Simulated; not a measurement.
Species: C2H9OSi2, charge 0, multiplicity 2. It need not be the lowest isomer of its formula. SMILES: [SiH](C)O[SiH2]C
Coordinates optimised at B3LYP-D3(BJ)/def2-TZVP:
```
O
Si 1 1.6444
Si 1 1.6452 2 147.26
H 2 1.4835 1 109.15 3 67.45
H 2 1.4843 4 108.45 1 118.90
H 3 1.4962 1 108.72 2 50.97
C 2 1.8621 4 110.51 5 121.37
H 7 1.0917 2 110.96 4 -179.66
H 7 1.0917 8 108.21 2 121.83
H 7 1.0928 8 108.10 9 116.85
C 3 1.8754 6 110.47 1 -118.70
H 11 1.0908 3 111.24 6 -178.54
H 11 1.0917 12 108.38 3 -121.59
H 11 1.0940 12 108.31 13 -117.47
```
Charge 0, spin multiplicity 2.


Quantity: enthalpy of formation at 298 K (from the atomisation energy, B3LYP-D3(BJ)/def2-TZVP harmonic zero-point and thermal terms from the program, and the atoms' enthalpies of formation in the G2/97 table, which holds older values for B and Si; no spin-orbit terms, and no core term in the frozen-core levels), in eV. Cores are frozen in the correlated levels unless marked. Open shells are spin-unrestricted. Spin-orbit coupling is left out. Non-relativistic. The coupled-cluster limit lacks core correlation, which all-electron functionals hold. Basis-set limits of correlation are two-point, X^-3; Hartree-Fock from the larger set.

```tsv
level	program	enthalpy of formation at 298 K (eV)
HF/6-31G	unnamed code	13.83
```

**Question.** What does CCSD(T)/CBS(cc-pV(T+d)Z,cc-pV(Q+d)Z) give?

**Answer.** -3.37 eV, so HF/6-31G differs from it by 17.20 eV.
